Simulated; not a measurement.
Smallest direct gap on the k points sampled of ReSe2 (P-1, No. 2) at several levels of theory

No measured value is used here.

```csv
level (code),value (eV)
dielectric-dependent PBEsol hybrid,1.52
HSE06,1.71
PBE0,___
```

Q: Fill in the missing entries.

A: 
- PBE0, value (eV): 2.37

Computed values are for a static lattice. Levels without +SOC have no spin–orbit coupling; where heavier elements are present it shifts gaps, mostly down, and can invert bands. The crystal itself was run without spin with dielectric-dependent PBEsol hybrid, HSE06, PBE0; a magnetic state was not tried in these runs. Dielectric-dependent PBEsol hybrid, HSE06, PBE0: the cell comes from a level without a dispersion term, which matters for the spacing of layers, chains or molecules. Values are at the PBEsol cell. The program's density-functional and Hartree–Fock values are scalar-relativistic unless marked +SOC, with PAW data made under PBE.
